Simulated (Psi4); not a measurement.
**doublet C5H10O+ at 4 levels**

Aim: a comparison of 4 runs (UHF/STO-3G, UHSE06/6-31G*, UTPSSh/6-31G*, UB3LYP/6-31G*) of doublet C5H10O+. 

The results are computed with Psi4 1.11.

2 further runs of the same task are left out: 2 set aside as unsound or not needed. Runs told in other sessions of the task aren't counted.

## Step 1: The structure to begin with

The species is C5H10O+ (16 atoms), meant as a doublet with charge +1. As SMILES of the parent species, `C=COCCC`. The shape is that of a PBE0-D4/def2-TZVP optimisation. This is one conformer, not always the lowest. That shape belongs to the parent species and isn't relaxed for this state.

Bond lengths: C1–C2 1.330 Å, C2–O3 1.343 Å, O3–C4 1.413 Å, C4–C5 1.509 Å, C5–C6 1.519 Å, C1–H7 1.081 Å, C1–H8 1.081 Å, C2–H9 1.085 Å, C4–H10 1.099 Å, C4–H11 1.099 Å, C5–H12 1.094 Å, C5–H13 1.094 Å, C6–H14 1.091 Å, C6–H15 1.093 Å, C6–H16 1.093 Å. Some angles: C1–C2–O3 128.2°, C2–O3–C4 116.8°, O3–C4–C5 108.6°, C4–C5–C6 111.7°, C1–C2–H9 121.6°, O3–C2–H9 110.2°, C2–C1–H7 123.6°, C2–C1–H8 118.6°, O3–C4–H10 109.5°, O3–C4–H11 109.5°.

## Step 2: A single-point energy at UHF/STO-3G (run 1)

calc.in reads:

```
memory 2200 MB

molecule {
  1 2
  C
  C 1 1.330216
  O 2 1.343115 1 128.15525
  C 3 1.413235 2 116.84 1 -0.00122
  C 4 1.508903 3 108.62844 2 179.99995
  C 5 1.518724 4 111.69457 3 179.99978
  H 1 1.081154 2 123.56867 3 0.00016
  H 1 1.080901 7 117.78386 2 179.99976
  H 2 1.085056 1 121.64706 8 -0.00331
  H 4 1.098575 3 109.50004 2 -58.82984
  H 4 1.098579 10 107.52147 3 -118.89195
  H 5 1.094 4 108.77071 10 -178.26732
  H 5 1.094008 12 106.69376 4 -117.17551
  H 6 1.091341 5 111.09611 12 58.8525
  H 6 1.093486 14 107.59885 5 122.14853
  H 6 1.093488 14 107.59931 15 115.70281
  symmetry c1
  no_reorient
  no_com
}

set {
  basis STO-3G
  reference uhf
  puream true
  e_convergence 1e-09
  d_convergence 1e-08
  scf_type pk
  maxiter 100
}

E, wfn = energy('scf', return_wfn=True)
oeprop(wfn, 'MULLIKEN_CHARGES', 'QUADRUPOLE', 'DIPOLE')
```

The run is started by

```bash
$ psi4 calc.in calc.out -n 1
```

calc.out:

```text
[...]
  Running in c1 symmetry.
[...]
  Nuclear repulsion =  237.624044146363872
[...]
  Multiplicity = 2
[...]
  Nalpha       = 24
  Nbeta        = 23
[...]
    Number of basis functions: 40
[...]
   @UHF iter   1:  -266.35378216088429   -4.50438e+00   8.20300e-03 ADIIS/DIIS
[...]
   @UHF iter  17:  -266.45247236228488   -1.19371e-12   5.44889e-09 DIIS
[...]
   @S^2 Observed:                9.614929268E-01
[...]
    Orbital Energies [Eh]
    ---------------------
    Alpha Occupied:
       1A    -20.821663     2A    -11.394864     3A    -11.365827
       4A    -11.330579     5A    -11.238172     6A    -11.189494
       7A     -1.770250     8A     -1.289735     9A     -1.237137
      10A     -1.123326    11A     -1.012786    12A     -0.986474
      13A     -0.979312    14A     -0.916299    15A     -0.898367
      16A     -0.798851    17A     -0.796734    18A     -0.755048
      19A     -0.720323    20A     -0.700604    21A     -0.648249
      22A     -0.638960    23A     -0.625601    24A     -0.612931
    Alpha Virtual:
      25A      0.042173    26A      0.225860    27A      0.317108
[...]
  @UHF Final Energy:  -266.45247236228488
   => Energetics <=
    Nuclear Repulsion Energy =            237.6240441463638717
    One-Electron Energy =                -821.5897217896309712
    Two-Electron Energy =                 317.5132052809822198
    Total Energy =                       -266.4524723622848796
  UHF NO Occupations:
  HONO-2 :   22  A 1.9980067
  HONO-1 :   23  A 1.8955597
  HONO-0 :   24  A 1.0000000
  LUNO+0 :   25  A 0.1044403
  LUNO+1 :   26  A 0.0019933
[...]
 Multipole Moments:
 ------------------------------------------------------------------------------------
     Multipole            Electronic (a.u.)      Nuclear  (a.u.)        Total (a.u.)
 ------------------------------------------------------------------------------------
 L = 1.  Multiply by 2.5417464519 to convert [e a0] to [Debye]
 Dipole X            :          0.0000798           -0.0000560            0.0000238
 Dipole Y            :          7.3243562           -5.8050351            1.5193211
 Dipole Z            :          0.3734301           -1.3030752           -0.9296451
 Magnitude           :                                                    1.7811729
 L = 2.  Multiply by 1.3450342976 to convert [e a0^2] to [Debye ang]
 Quadrupole XX       :        -41.8756786           16.6713103          -25.2043683
 Quadrupole XY       :         -0.0065328            0.0066909            0.0001581
[...]
  Mulliken Charges: (a.u.)
   Center  Symbol    Alpha    Beta     Spin     Total
       1     C     3.45973  2.59490  0.86483 -0.05463
       2     C     2.65184  3.23123 -0.57939  0.11693
       3     O     4.39221  3.57241  0.81980  0.03538
       4     C     2.94807  3.03918 -0.09110  0.01275
       5     C     3.05432  3.04692  0.00740 -0.10125
       6     C     3.08692  3.08908 -0.00216 -0.17600
       7     H     0.39969  0.46167 -0.06197  0.13864
       8     H     0.38571  0.44949 -0.06378  0.16479
       9     H     0.43607  0.39616  0.03990  0.16777
      10     H     0.45004  0.41593  0.03411  0.13403
      11     H     0.45004  0.41593  0.03411  0.13403
[...]
```

Wall time 3.6 s (1 thread of Intel Xeon Platinum 8259CL at 2.50GHz (Skylake/Cascade Lake), shared host); peak memory 0.19 GiB.

## Step 3: A single-point energy at UHSE06/6-31G(d) (spherical functions) (run 2)

c5h10o.json reads:

```json
{
  "schema_name": "qcschema_input",
  "schema_version": 1,
  "molecule": {
    "schema_name": "qcschema_molecule",
    "schema_version": 2,
    "symbols": ["C", "C", "O", "C", "C", "C", "H", "H", "H", "H", "H", "H", "H", "H", "H", "H"],
    "geometry": [4.92734749, 0.83756441, -1.76258535, 4.22075999, 1.21178688, 0.62060496, 1.92513959, 0.86933071, 1.64769, -0.00693529, 0.00294797, 0.02020117, -2.4156558, -0.25756967, 1.52378066, -4.58838731, -1.18529292, -0.10573018, 3.66278056, 0.17818228, -3.22555462, 6.86856865, 1.20900898, -2.27827271, 5.5406392, 1.87551538, 2.04249158, -0.25301543, 1.34873533, -1.54124173, 0.54826624, -1.81869132, -0.80636503, -2.08313959, -1.56320035, 3.09181871, -2.87684346, 1.57425525, 2.36387731, -6.32013233, -1.36699008, 0.99938166, -4.17567113, -3.03508913, -0.92906495, -4.97372137, 0.11956297, -1.66099367],
    "molecular_charge": 1,
    "molecular_multiplicity": 2,
    "fix_symmetry": "c1",
    "fix_com": true,
    "fix_orientation": true
  },
  "driver": "energy",
  "model": {
    "method": "hse06",
    "basis": "6-31G*"
  },
  "keywords": {
    "reference": "uks",
    "puream": true,
    "e_convergence": 1e-09,
    "d_convergence": 1e-08,
    "scf_type": "pk",
    "dft_radial_points": 99,
    "dft_spherical_points": 590,
    "maxiter": 100,
    "scf_properties": ["MAYER_INDICES", "DIPOLE", "QUADRUPOLE"]
  }
}
```

The run is started by

```bash
$ psi4 --qcschema c5h10o.json -n 1 --memory 2200MB
```

stdout:

```text
[...]
  Running in c1 symmetry.
[...]
  Nuclear repulsion =  237.624055496150447
[...]
  Multiplicity = 2
[...]
  Nalpha       = 24
  Nbeta        = 23
[...]
    Number of basis functions: 104
[...]
   @UKS iter   1:  -270.85566097598928   -9.71117e-02   6.74701e-03 ADIIS/DIIS
[...]
   @UKS iter  16:  -271.11979948371140    5.96856e-12   8.03947e-09 DIIS
[...]
   @S^2 Observed:                7.634030623E-01
[...]
    Orbital Energies [Eh]
    ---------------------
    Alpha Occupied:
       1A    -19.541987     2A    -10.546688     3A    -10.496620
       4A    -10.464926     5A    -10.367494     6A    -10.335089
       7A     -1.365992     8A     -1.055485     9A     -0.984024
      10A     -0.895820    11A     -0.806697    12A     -0.783766
      13A     -0.750252    14A     -0.728228    15A     -0.725673
      16A     -0.644716    17A     -0.617694    18A     -0.617664
      19A     -0.564133    20A     -0.552325    21A     -0.524249
      22A     -0.516491    23A     -0.491548    24A     -0.479000
    Alpha Virtual:
      25A     -0.246072    26A     -0.111445    27A     -0.089699
[...]
  @UKS Final Energy:  -271.11979948371140
   => Energetics <=
    Nuclear Repulsion Energy =            237.6240554961504472
    One-Electron Energy =                -826.6686399290841791
    Two-Electron Energy =                 348.1569138900889584
    DFT Exchange-Correlation Energy =     -30.2321289408665201
    Empirical Dispersion Energy =           0.0000000000000000
    VV10 Nonlocal Energy =                  0.0000000000000000
    Total Energy =                       -271.1197994837113470
  UHF NO Occupations:
  HONO-2 :   22  A 1.9994439
  HONO-1 :   23  A 1.9943009
[...]
 Multipole Moments:
 ------------------------------------------------------------------------------------
     Multipole            Electronic (a.u.)      Nuclear  (a.u.)        Total (a.u.)
 ------------------------------------------------------------------------------------
 L = 1.  Multiply by 2.5417464519 to convert [e a0] to [Debye]
 Dipole X            :        -21.4781183           24.1616225            2.6835043
 Dipole Y            :         -8.5814173            9.1325550            0.5511377
 Dipole Z            :        -13.5657378           13.0152241           -0.5505137
 Magnitude           :                                                    2.7942822
 L = 2.  Multiply by 1.3450342976 to convert [e a0^2] to [Debye ang]
 Quadrupole XX       :       -635.5195631          629.9335408           -5.5860222
 Quadrupole XY       :       -138.2390261          142.6589097            4.4198836
[...]
```

The result, in JSON:

```text
{
 "driver": "energy",
 "model": {
  "method": "hse06",
  "basis": "6-31G*"
 },
 "success": true,
 "return_result": -271.1197994837114,
 "properties": {
  "calcinfo_nbasis": 104,
  "calcinfo_nmo": 104,
  "calcinfo_nalpha": 24,
  "calcinfo_nbeta": 23,
  "calcinfo_natom": 16,
  "nuclear_repulsion_energy": 237.62405549615045,
  "return_energy": -271.1197994837114,
  "scf_one_electron_energy": -826.6686399290842,
  "scf_two_electron_energy": 348.15691389008896,
  "scf_xc_energy": -30.23212894086652,
  "scf_dipole_moment": [2.6835042656389803, 0.5511377389377561, -0.5505136541222253],
  "scf_total_energy": -271.1197994837114,
  "scf_iterations": 16
 }
}
```

Run time: 4.3 min. Hardware: 1 thread of Intel Xeon Platinum 8259CL at 2.50GHz (Skylake/Cascade Lake), shared host; peak memory 1.3 GiB.

## Step 4: Energy and gradient at UTPSSh/6-31G(d) (spherical functions) (run 3)

c5h10o.inp reads:

```
memory 2200 mb

molecule system {
  1 2
  C
  C 1 1.330216
  O 2 1.343115 1 128.15525
  C 3 1.413235 2 116.84 1 -0.00122
  C 4 1.508903 3 108.62844 2 179.99995
  C 5 1.518724 4 111.69457 3 179.99978
  H 1 1.081154 2 123.56867 3 0.00016
  H 1 1.080901 7 117.78386 2 179.99976
  H 2 1.085056 1 121.64706 8 -0.00331
  H 4 1.098575 3 109.50004 2 -58.82984
  H 4 1.098579 10 107.52147 3 -118.89195
  H 5 1.094 4 108.77071 10 -178.26732
  H 5 1.094008 12 106.69376 4 -117.17551
  H 6 1.091341 5 111.09611 12 58.8525
  H 6 1.093486 14 107.59885 5 122.14853
  H 6 1.093488 14 107.59931 15 115.70281
  symmetry c1
}

set {
  reference            uks
  puream               true
  e_convergence        1e-09
  d_convergence        1e-08
  scf_type             pk
  dft_radial_points    99
  dft_spherical_points 590
  maxiter              100
}

gradient("tpssh/6-31G*")
print_variables()
```

The run is started by

```bash
$ psi4 -i c5h10o.inp -o c5h10o.out -n 1
```

c5h10o.out (excerpt; [...] marks lines left out):

```text
[...]
  Running in c1 symmetry.
[...]
  Nuclear repulsion =  237.624044146363900
[...]
  Multiplicity = 2
[...]
  Nalpha       = 24
  Nbeta        = 23
[...]
    Number of basis functions: 104
[...]
   @UKS iter   1:  -271.15745471016970   -1.24547e-01   7.04703e-03 ADIIS/DIIS
[...]
   @UKS iter  17:  -271.44512270071897   -1.02318e-12   4.88499e-09 DIIS
[...]
   @S^2 Observed:                7.604767850E-01
[...]
  @UKS Final Energy:  -271.44512270071897
   => Energetics <=
    Nuclear Repulsion Energy =            237.6240441463639002
    One-Electron Energy =                -826.6833702430847097
    Two-Electron Energy =                 353.0935143400116090
    DFT Exchange-Correlation Energy =     -35.4793109440097396
    Empirical Dispersion Energy =           0.0000000000000000
    VV10 Nonlocal Energy =                  0.0000000000000000
    Total Energy =                       -271.4451227007189686
  UHF NO Occupations:
  HONO-2 :   22  A 1.9994158
  HONO-1 :   23  A 1.9958126
[...]
 Multipole Moments:
[...]
  -Total Gradient:
     Atom            X                  Y                   Z
    ------   -----------------  -----------------  -----------------
       1        0.000001177758     0.005831793375     0.064227061856
       2       -0.000005558761     0.005731373923    -0.098044264222
       3       -0.000000603376    -0.050269460801     0.029032189388
       4       -0.000000666907     0.042203922217     0.011843379878
       5        0.000005420864    -0.001406421494    -0.012619203114
       6        0.000000810546     0.005490817190     0.006235807654
       7        0.000000397726     0.001591183880     0.003185105326
       8       -0.000000117107    -0.002948621172     0.002085465032
       9        0.000002624170    -0.000576641827    -0.001424374300
      10        0.001066149765    -0.003098654895    -0.001597665522
      11       -0.001064668750    -0.003100738676    -0.001598737808
      12       -0.001661441182    -0.000098243777    -0.000541236971
[...]
```

Run time: 6.1 min. Hardware: 1 thread of Intel Xeon Platinum 8259CL at 2.50GHz (Skylake/Cascade Lake), shared host; peak memory 1.1 GiB.

## Step 5: Energy and forces at UB3LYP/6-31G(d) (Cartesian functions) (run 4)

c5h10o.dat reads:

```
memory 2200 MB

molecule mol {
  1 2
  C      2.607440     0.443220    -0.932720
  C      2.233530     0.641250     0.328410
  O      1.018740     0.460030     0.871920
  C     -0.003670     0.001560     0.010690
  C     -1.278310    -0.136300     0.806350
  C     -2.428070    -0.627230    -0.055950
  H      1.938260     0.094290    -1.706890
  H      3.634690     0.639780    -1.205610
  H      2.931980     0.992480     1.080840
  H     -0.133890     0.713720    -0.815590
  H      0.290130    -0.962410    -0.426710
  H     -1.102350    -0.827210     1.636120
  H     -1.522360     0.833060     1.250910
  H     -3.344470    -0.723380     0.528850
  H     -2.209670    -1.606100    -0.491640
  H     -2.631980     0.063270    -0.878960
  symmetry c1
}

set basis 6-31G*
set reference uks
set puream false
set e_convergence 1e-09
set d_convergence 1e-08
set scf_type pk
set dft_radial_points 99
set dft_spherical_points 590
set maxiter 100

E, wfn = gradient("b3lyp", return_wfn=True)
oeprop(wfn, "MULLIKEN_CHARGES", "DIPOLE", "LOWDIN_CHARGES", title="B3LYP")
print_variables()
```

The run is started by

```bash
$ psi4 -n 1 c5h10o.dat c5h10o.out
```

c5h10o.out (excerpt; [...] marks lines left out):

```text
[...]
  Running in c1 symmetry.
[...]
  Nuclear repulsion =  237.624055361301544
[...]
  Multiplicity = 2
[...]
  Nalpha       = 24
  Nbeta        = 23
[...]
    Number of basis functions: 110
[...]
   @UKS iter   1:  -271.13646868528673   -1.33850e-01   6.82058e-03 ADIIS/DIIS
[...]
   @UKS iter  16:  -271.42889337350044   -3.35376e-12   6.58082e-09 DIIS
[...]
   @S^2 Observed:                7.603864572E-01
[...]
  @UKS Final Energy:  -271.42889337350044
   => Energetics <=
    Nuclear Repulsion Energy =            237.6240553613015436
    One-Electron Energy =                -826.6749512526064336
    Two-Electron Energy =                 349.2887111716356685
    DFT Exchange-Correlation Energy =     -31.6667086538312077
    Empirical Dispersion Energy =           0.0000000000000000
    VV10 Nonlocal Energy =                  0.0000000000000000
    Total Energy =                       -271.4288933735004434
  UHF NO Occupations:
  HONO-2 :   22  A 1.9995962
  HONO-1 :   23  A 1.9956010
[...]
  -Total Gradient:
     Atom            X                  Y                   Z
    ------   -----------------  -----------------  -----------------
       1       -0.012197264862     0.010732331999     0.059557323565
       2        0.035726185550    -0.012030563734    -0.090826265782
       3       -0.057201642156    -0.009942356280     0.019517364000
       4        0.035013287041     0.012987254791     0.017792957578
       5        0.002364357360    -0.001747524069    -0.010085679069
       6        0.002694445815     0.002092374768     0.006082923602
       7        0.000364887396     0.000877674247     0.003386419097
       8       -0.003613253125    -0.000573795441     0.001466198759
       9       -0.000872928344    -0.000604917075    -0.001643517770
      10       -0.001760118337    -0.001855052603    -0.001809870640
      11       -0.002209499421    -0.000086041820    -0.002221823452
      12       -0.000351439580     0.001300182516    -0.001200506011
[...]
```

Wall time 3.6 min (1 thread of Intel Xeon Platinum 8259CL at 2.50GHz (Skylake/Cascade Lake), shared host); peak memory 0.99 GiB.

## Step 6: All runs side by side

```
run                                level         integration grid      task  energy (Eh)  HOMO energy (eV)  LUMO energy (eV)   ⟨S²⟩  wall time
  1                           UHF/STO-3G                        –    energy  -266.452472            -16.65             -3.58  0.961      3.6 s
  2  UHSE06/6-31G* (spherical functions)  99 radial × 590 angular    energy  -271.119799            -13.02            -11.28  0.763    4.3 min
  3  UTPSSh/6-31G* (spherical functions)  99 radial × 590 angular  gradient  -271.445123            -12.78            -11.37  0.760    6.1 min
  4  UB3LYP/6-31G* (Cartesian functions)  99 radial × 590 angular  gradient  -271.428893            -13.20            -11.19  0.760    3.6 min
```

## Step 7: Results

```
                                 quantity          value
                      run 4: total energy  -271.42889 Eh
run 4: HOMO energy (highest over α and β)      -13.20 eV
 run 4: LUMO energy (lowest over α and β)      -11.19 eV
                              run 4: ⟨S²⟩          0.760
          run 4: largest force on an atom     5.057 eV/Å
```

What this shows: Totals of different functionals can't be ranked against each other. In run 1 the basis is minimal, so the values are rough. Spin contamination of the reference: run 1 ⟨S²⟩ = 0.96. All runs together took 14 min, the longest 6.1 min.
